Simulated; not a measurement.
C4H6, SMILES `C=CC=C` (C–C–C–C torsion 180°) (charge 0, multiplicity 1).

Level of theory: B3LYP/cc-pVTZ // B3LYP-D3(BJ)/def2-TZVP run with an electronic-structure code.

Input:
```yaml
crystal:
  periodic: [false, false, false]
  atoms:
    - { symbol: C, position_ang: [1.750222, -0.396009, -0.491603] }
    - { symbol: C, position_ang: [0.655998, -0.111759, 0.21644] }
    - { symbol: C, position_ang: [-0.656007, 0.111717, -0.36326] }
    - { symbol: C, position_ang: [-1.750227, 0.395986, 0.344782] }
    - { symbol: H, position_ang: [2.709324, -0.555229, -0.017767] }
    - { symbol: H, position_ang: [1.716374, -0.477661, -1.571904] }
    - { symbol: H, position_ang: [0.723482, -0.036843, 1.298351] }
    - { symbol: H, position_ang: [-0.723493, 0.036796, -1.44517] }
    - { symbol: H, position_ang: [-1.716356, 0.47775, 1.425074] }
    - { symbol: H, position_ang: [-2.709319, 0.555253, -0.129058] }
basis:
  gaussian: { orbitals: cc-pVTZ }
hamiltonian:
  xc: b3lyp
```

Output:

```
Functional definition: B3LYP
1016 factors; their error is unknown
mean field evaluation 1: about -4237.9693 eV, gradient 5.9e1 eV
mean field evaluation 2: about -4235.6741 eV, gradient 6.5e1 eV
mean field evaluation 4: about -4246.4268 eV, gradient 5.8e0 eV
mean field evaluation 8: about -4246.5067 eV, gradient 5.3e-2 eV
mean field evaluation 16: about -4246.4976 eV, gradient 1.3e-5 eV
mean field -4246.49755261 eV, -156.0559066791 hartree, gradient 1.3e-5 eV, S^2 0.000000; 0 other end points of the search recorded, 0 dependent functions left out
reference -4246.49778852 eV, -156.0559153485 hartree; 15, 15 occupied and 189, 189 virtual orbitals, 1016 factors
Total energy: -4246.49778852 eV, -156.0559153485 hartree
```
